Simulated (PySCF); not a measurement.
## Two probes of the same atoms: core binding energy and nuclear shielding

Species: C₅H₈.
Cartesian coordinates in Å at the PBE0-D3(BJ)/def2-SVP level; atoms count from 1:
```xyz
13
C5H8 angstrom
C      2.256   -0.760   -0.744
C      1.030   -0.559   -0.239
C      0.261    0.657   -0.438
C     -0.970    0.920    0.039
C     -1.828    0.033    0.877
H      2.753    0.005   -1.350
H      2.802   -1.691   -0.570
H      0.575   -1.354    0.362
H      0.748    1.431   -1.043
H     -1.404    1.896   -0.210
H     -2.071    0.519    1.837
H     -1.361   -0.936    1.099
H     -2.792   -0.163    0.378
```

Binding energies: delta-SCF UKS SCAN, pcX-2 on the ionised atom, pcseg-1 elsewhere, spin-free X2C in PySCF 2.14.0. Shieldings: GIAO PBE0/pcSseg-1, non-relativistic, same geometry.

| atom | isotropic shielding (ppm) |
| --- | --- |
| C1 | 60.2 |
| C2 | 45.2 |
| C3 | 46.8 |
| C4 | 48.4 |
| C5 | 168.3 |

What are the C 1s binding energies of these atoms?

| atom | environment | C 1s (eV) | isotropic shielding (ppm) |
| --- | --- | --- | --- |
| C1 | terminal =CH2 carbon | 289.74 | 60.2 |
| C4 | alkene CH carbon | 290.04 | 48.4 |
| C3 | alkene CH carbon | 290.24 | 46.8 |
| C2 | alkene CH carbon | 290.49 | 45.2 |
| C5 | allylic carbon | 290.76 | 168.3 |

Among the listed atoms, is the one with the highest binding energy also the least shielded?

No. The highest binding energy is at C5 (290.76 eV, shielding 168.3 ppm), the lowest shielding at C2 (45.2 ppm, 290.49 eV).

By binding energy: C1 < C4 < C3 < C2 < C5. By shielding: C2 < C3 < C4 < C1 < C5.

Spin contamination (⟨S²⟩ against 0.75 for a pure doublet) is marked for C 1s of C2 (0.92) and C 1s of C3 (0.86), which makes these values less certain. One conformer (not necessarily the lowest) at the PBE0-D3(BJ)/def2-SVP geometry, without solvent, vibrations or thermal averaging.

Of two timed runs behind this (inputs of 13 atoms), the shorter took 6.5 s of wall time and the longer 28 s, on one thread (processor not recorded). Of these: PBE0/pcSseg-1 NMR shielding, 6.5 s.
